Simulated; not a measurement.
A geometry optimisation was started from the structure below. [hydrogen cyanide]+ (intended: bonds C1–N2, C1–H3), positions of C1 and N2 exchanged.

```xyz
3

C      1.1110     0.0167     0.0000
N     -0.0263    -0.0004     0.0000
H     -1.0846    -0.0163     0.0000
```
Charge +1, spin multiplicity 2.

**Question.** What does the optimisation end at, by Hartree-Fock/def2-TZVP, unrestricted?

**Answer.** After 5 energy evaluations the energy has fallen by 1.48 kcal/mol and it keeps the bonding that the shown geometry already has, which is not the intended one. The end point (C∞v): minimum.

Final geometry:
```xyz
3

C      1.0850     0.0163     0.0000
N     -0.0389    -0.0006     0.0000
H     -1.0460    -0.0157     0.0000
```

The intended structure (bonds C1–N2, C1–H3) lies 18.9 kcal/mol higher at this level. <S²> is 1.00 against 0.75 for a pure state. Bonds are judged by distance (1.2 times the sum of covalent radii, 1.32 for bridging hydrogen, 1.5 where pieces are held stiffly; atoms across a flat four-ring of two O, N, S or halogen bridges, and doubly bridged s-block atoms, are not joined).
